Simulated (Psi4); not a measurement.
# revPBE/def2-SVPD run of CH5BS (SMILES BSC)

What is the vertical singlet–triplet gap of CH5BS at revPBE/def2-SVPD? Input form: a Python script.

Program for the calculation: Psi4 1.11.

5 further runs of the same task are left out: 3 that didn't finish, 2 set aside as unsound or not needed.

### 1 The molecule

CH5BS has 8 atoms, charge 0, and is taken as a singlet. SMILES: `BSC`. Geometry: relaxed at PBE0-D4/def2-TZVP.

Bond lengths: B1–S2 1.749 Å, S2–C3 1.809 Å, B1–H4 1.194 Å, B1–H5 1.193 Å, C3–H6 1.090 Å, C3–H7 1.090 Å, C3–H8 1.088 Å. Angles: B1–S2–C3 105.8°, S2–B1–H4 121.2°, S2–B1–H5 115.9°, S2–C3–H6 109.1°, S2–C3–H7 109.0°, S2–C3–H8 109.9°, H4–B1–H5 123.0°, H6–C3–H7 109.0°, H6–C3–H8 109.9°, H7–C3–H8 109.9°.

### 2 The energy at revPBE/def2-SVPD

Contents of ch5bs.xyz:

```xyz
8
CH5BS
B     -0.869900     0.955400    -0.908000
S      0.707800     0.854100    -0.159000
C      0.741400    -0.735700     0.702900
H     -1.667800     0.075300    -0.790300
H     -1.086100     1.947800    -1.532900
H      0.910600    -0.561000     1.765100
H      1.559600    -1.337000     0.307300
H     -0.203500    -1.256000     0.559200
```

Contents of run.py:

```python
import psi4

psi4.set_memory('1600 MB')
psi4.set_num_threads(1)
psi4.set_output_file('psi4.out', False)

with open('ch5bs.xyz') as f:
    atoms = ''.join(f.readlines()[2:])
m = psi4.geometry('0 1\n' + atoms + 'symmetry c1\nno_reorient\nno_com')

options = {'puream': True, 'e_convergence': 1e-09, 'd_convergence': 1e-08, 'scf_type': 'pk', 'dft_radial_points': 99, 'dft_spherical_points': 590}
psi4.set_options(options)

e, wfn = psi4.energy('revpbe/def2-SVPD', return_wfn=True)
psi4.oeprop(wfn, 'LOWDIN_CHARGES', 'MAYER_INDICES', 'WIBERG_LOWDIN_INDICES', title='REVPBE')
print(f'revpbe/def2-SVPD energy: {e:.10f} Eh')
for k, v in sorted(psi4.core.scalar_variables().items()):
    print(f'{k:45s} {v:18.10f}')
```

Command:

```sh
$ python run.py
```

psi4.out:

```text
[...]
  Running in c1 symmetry.
[...]
  Nuclear repulsion =   94.654244908694963
[...]
  Multiplicity = 1
[...]
  Nalpha       = 16
  Nbeta        = 16
[...]
    Number of basis functions: 107
[...]
   @RKS iter   1:  -463.61255432899884   -1.44754e-01   6.45620e-03 DIIS/ADIIS
[...]
   @RKS iter  11:  -463.90416528853768   -4.00178e-11   7.48138e-09 DIIS
[...]
    Orbital Energies [Eh]
    ---------------------
    Doubly Occupied:
       1A    -88.069954     2A     -9.943541     3A     -7.698086
       4A     -6.535046     5A     -5.719980     6A     -5.713781
       7A     -5.713686     8A     -0.726277     9A     -0.596557
      10A     -0.444793    11A     -0.395495    12A     -0.392467
      13A     -0.357746    14A     -0.301719    15A     -0.272382
      16A     -0.248642
[...]
  @RKS Final Energy:  -463.90416528853768
   => Energetics <=
    Nuclear Repulsion Energy =             94.6542449086949631
    One-Electron Energy =                -824.4682108264788667
    Two-Electron Energy =                 302.8082617120120972
    DFT Exchange-Correlation Energy =     -36.8984610827658628
    Empirical Dispersion Energy =           0.0000000000000000
    VV10 Nonlocal Energy =                  0.0000000000000000
    Total Energy =                       -463.9041652885376834
[...]
 Multipole Moments:
 ------------------------------------------------------------------------------------
     Multipole            Electronic (a.u.)      Nuclear  (a.u.)        Total (a.u.)
 ------------------------------------------------------------------------------------
 L = 1.  Multiply by 2.5417464519 to convert [e a0] to [Debye]
 Dipole X            :        -20.5082485           20.6669898            0.1587413
 Dipole Y            :        -24.9520539           24.3727427           -0.5793112
 Dipole Z            :          5.2130395           -4.8342974            0.3787421
 Magnitude           :                                                    0.7101027
[...]
```

The script printed:

```text
revpbe/def2-SVPD energy: -463.9041652885 Eh
CURRENT ENERGY                                   -463.9041652885
CURRENT REFERENCE ENERGY                         -463.9041652885
DD SOLVATION ENERGY                                 0.0000000000
DFT FUNCTIONAL TOTAL ENERGY                      -463.9041652885
DFT TOTAL ENERGY                                 -463.9041652885
DFT VV10 ENERGY                                     0.0000000000
DFT XC ENERGY                                     -36.8984610828
GRID ELECTRONS ALPHA                               15.9999998655
GRID ELECTRONS BETA                                15.9999998655
GRID ELECTRONS TOTAL                               31.9999997309
NUCLEAR REPULSION ENERGY                           94.6542449087
ONE-ELECTRON ENERGY                              -824.4682108265
PCM POLARIZATION ENERGY                             0.0000000000
PE ENERGY                                           0.0000000000
SCF ITERATION ENERGY                             -463.9041652885
SCF ITERATIONS                                     11.0000000000
SCF TOTAL ENERGY                                 -463.9041652885
TWO-ELECTRON ENERGY                               302.8082617120
XC GRID RADIAL POINTS                              99.0000000000
XC GRID SPHERICAL POINTS                          590.0000000000
XC GRID TOTAL POINTS                           447044.0000000000
```

Wall time 35 s (1 thread of AMD EPYC 7R43 (Zen 3), shared host); peak memory 0.61 GiB.

### 3 The triplet, same level

Contents of ch5bs.py:

```python
import psi4

psi4.set_memory(1600000000)
psi4.set_num_threads(1)
psi4.core.set_output_file('output.dat', False)

molecule = psi4.geometry("""
0 3
B     -0.869900     0.955400    -0.908000
S      0.707800     0.854100    -0.159000
C      0.741400    -0.735700     0.702900
H     -1.667800     0.075300    -0.790300
H     -1.086100     1.947800    -1.532900
H      0.910600    -0.561000     1.765100
H      1.559600    -1.337000     0.307300
H     -0.203500    -1.256000     0.559200
symmetry c1
no_reorient
no_com
""")

psi4.set_options({
    'basis': 'def2-SVPD',
    'reference': 'uks',
    'puream': True,
    'e_convergence': 1e-09,
    'd_convergence': 1e-08,
    'scf_type': 'pk',
    'dft_radial_points': 99,
    'dft_spherical_points': 590,
    'maxiter': 200,
})

E, wfn = psi4.energy("revpbe", molecule=molecule, return_wfn=True)
psi4.oeprop(wfn, "MULLIKEN_CHARGES", "QUADRUPOLE", "LOWDIN_CHARGES")
print('E =', round(E, 9))
```

Command:

```sh
$ python ch5bs.py
```

output.dat:

```text
[...]
  Running in c1 symmetry.
[...]
  Nuclear repulsion =   94.654244908694963
[...]
  Multiplicity = 3
[...]
  Nalpha       = 17
  Nbeta        = 15
[...]
    Number of basis functions: 107
[...]
   @UKS iter   1:  -463.40173227449861    6.60681e-02   6.80142e-03 DIIS/ADIIS
[...]
   @UKS iter  16:  -463.73779488162023   -6.42331e-12   3.16916e-09 DIIS
[...]
   @S^2 Observed:                2.007759028E+00
[...]
  @UKS Final Energy:  -463.73779488162023
   => Energetics <=
    Nuclear Repulsion Energy =             94.6542449086949631
    One-Electron Energy =                -823.2647654309255358
    Two-Electron Energy =                 301.7599397123894391
    DFT Exchange-Correlation Energy =     -36.8872140717791339
    Empirical Dispersion Energy =           0.0000000000000000
    VV10 Nonlocal Energy =                  0.0000000000000000
    Total Energy =                       -463.7377948816202320
[...]
 Multipole Moments:
 ------------------------------------------------------------------------------------
     Multipole            Electronic (a.u.)      Nuclear  (a.u.)        Total (a.u.)
 ------------------------------------------------------------------------------------
 L = 1.  Multiply by 2.5417464519 to convert [e a0] to [Debye]
 Dipole X            :        -19.3620780           20.6669898            1.3049118
 Dipole Y            :        -25.2400283           24.3727427           -0.8672856
 Dipole Z            :          5.8704957           -4.8342974            1.0361983
 Magnitude           :                                                    1.8784797
 L = 2.  Multiply by 1.3450342976 to convert [e a0^2] to [Debye ang]
 Quadrupole XX       :       -102.6654203           79.8543450          -22.8110753
 Quadrupole XY       :          9.1818793           -8.3463471            0.8355322
[...]
  Mulliken Charges: (a.u.)
   Center  Symbol    Alpha    Beta     Spin     Total
       1     B     3.39308  2.36608  1.02700 -0.75916
       2     S     8.71448  7.53799  1.17649 -0.25247
       3     C     2.86037  2.97350 -0.11313  0.16613
       4     H     0.28332  0.38370 -0.10039  0.33298
       5     H     0.28870  0.36857 -0.07987  0.34273
       6     H     0.48397  0.43524  0.04873  0.08079
       7     H     0.48334  0.43526  0.04808  0.08139
       8     H     0.49273  0.49966 -0.00693  0.00760
   Total alpha = 17.00000, Total beta = 15.00000, Total charge = -0.00000
[...]
```

On the terminal:

```text
E = -463.737794882
```

Wall time 86 s (1 thread of AMD EPYC 7R43 (Zen 3), shared host); peak memory 0.62 GiB.

### 4 Summary of results

Level: revPBE/def2-SVPD.

```
                                        quantity          value
                           singlet: total energy  -463.90417 Eh
                          singlet: dipole moment         1.80 D
                            singlet: HOMO energy       -6.77 eV
                            singlet: LUMO energy       -1.93 eV
                          singlet: HOMO–LUMO gap        4.83 eV
                           triplet: total energy  -463.73779 Eh
                          triplet: dipole moment         4.77 D
     triplet: HOMO energy (highest over α and β)       -2.41 eV
                                   triplet: ⟨S²⟩          2.008
vertical energy of the triplet above the singlet       4.527 eV
```

What this shows: At this shape the triplet lies 4.53 eV (437 kJ/mol) above the singlet. Mulliken charges (triplet) run from -0.76 on B1 to +0.34 on H5; in a basis this large or diffuse they mean little.
